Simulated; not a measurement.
**Structure optimisation: curium, dhcp**

All numbers below come from DFT, LDA (PW92), plane waves (420 eV) with PAW, scalar-relativistic. (PAW data from PBE, frozen cores regenerated.)

k-point mesh 11×11×3, Fermi-Dirac smearing 0.05 eV, starting moments 7.00 ×4 μB. The volume is held at 97.5 % of the element's usual volume; shape and atoms relax.

Starting structure:

```
Cm
1.0
     3.45844    0.00000    0.00000
    -1.72922    2.99509    0.00000
     0.00000    0.00000   11.29525
Cm
4
Direct
  0.00000 0.00000 0.00000
  0.00000 0.00000 0.50000
  0.33333 0.66667 0.25000
  0.66667 0.33333 0.75000
```

Task: What cell and pressure does it end with?

Result: P6_3/mmc (spin ignored) with a = 3.466 Å, c = 11.246 Å (c/a = 3.245), at -4.9 GPa.

Task: How much energy does the relaxation gain?

Result: 0.2 meV per atom.

Task: Which magnetic state does it end in?

Result: ferromagnetic, net 6.88 μB per atom; moments 6.71 ×2, 6.69 ×2 μB.

With an open f shell the SCF can settle in more than one state.

The run behind this (4 atoms in its input) took 16 s (wall time) on 4 threads (processor not recorded). The program was a development build.
